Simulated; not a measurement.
A nudged elastic band was laid between two geometries of CH₆SSi (9 atoms, charge 0, multiplicity 1).

Level of theory: RKS PBE-D4/def2-SVP.

```yaml
movable_images: 9
climbing_image: yes
spring: 5.0 eV/Å²
optimiser: quadratic models (default)
start_path: through a guess of the saddle point
force_threshold: 0.05 eV/Å
iteration_limit: 60
end_points: relaxed
```

Image 0:

```xyz
9
Properties=species:S:1:pos:R:3
C -0.710 0.806 -0.801
Si 0.494 -0.404 -0.005
S -0.065 -0.529 2.088
H -1.753 0.448 -0.697
H -0.486 0.915 -1.881
H -0.633 1.804 -0.327
H 1.914 0.082 -0.148
H 0.406 -1.757 -0.662
H 0.921 -1.410 2.416
```

Image 10:

```xyz
9
Properties=species:S:1:pos:R:3
C -0.701 0.814 -0.799
Si 0.399 -0.498 -0.015
S 0.300 -0.168 2.128
H -0.700 0.705 -1.903
H -0.338 1.831 -0.551
H -1.745 0.717 -0.442
H 1.817 -0.372 -0.509
H -0.086 -1.881 -0.365
H 1.143 -1.193 2.438
```

Problem. Which bonds break or form, and what moves?

Solution. No bond is made or broken. The dihedral H6–C1–Si2–S3 goes from 61 to -60°. The two ends are copies of one structure, up to a mirror image or an exchange of like atoms.

Problem. Give the energies along the band, and the barrier.

Solution. The forces met the threshold. The highest image is number 5 of 0 to 10, 1.5 kcal/mol above the ends, which have the same energy within 2 meV. A vibrational analysis at the climbing image gives one clearly imaginary mode, 162i cm⁻¹: a first-order saddle point.

```
image  path coordinate (Å)  energy (kcal/mol)  dihedral H6–C1–Si2–S3 (°)
    0                 0.00                0.0                         61
    1                 0.33                0.1                         49
    2                 0.65                0.5                         37
    3                 0.98                1.0                         25
    4                 1.31                1.4                         12
    5                 1.63                1.5                          0
    6                 1.96                1.4                        -12
    7                 2.29                1.0                        -24
    8                 2.61                0.5                        -36
    9                 2.94                0.1                        -48
   10                 3.26                0.0                        -60
```

Problem. What is the geometry of the highest image?

Solution. 
```xyz
9
Properties=species:S:1:pos:R:3:forces:R:3
C -0.707 0.814 -0.807 0.00 0.00 0.00
Si 0.430 -0.478 -0.016 0.00 0.00 0.00
S 0.191 -0.260 2.129 0.00 0.00 0.00
H -1.466 0.329 -1.452 0.00 0.00 0.00
H -0.125 1.523 -1.428 0.00 0.00 0.00
H -1.242 1.399 -0.032 0.00 0.00 0.00
H 1.868 -0.257 -0.411 0.00 0.00 0.00
H 0.059 -1.873 -0.451 0.00 0.00 0.00
H 1.080 -1.243 2.450 0.00 0.00 0.00
```

Problem. What are the harmonic wavenumbers there?

Solution. 162i, 162, 186, 486, 513, 636, 651, 684, 776, 819, 862, 945, 1221, 1382, 1387, 2140, 2141, 2617, 2986, 3086, 3090 cm⁻¹.

Run time: 3.2 min on 1 thread of Arm Neoverse N1 (shared host), peak memory 0.12 GiB.
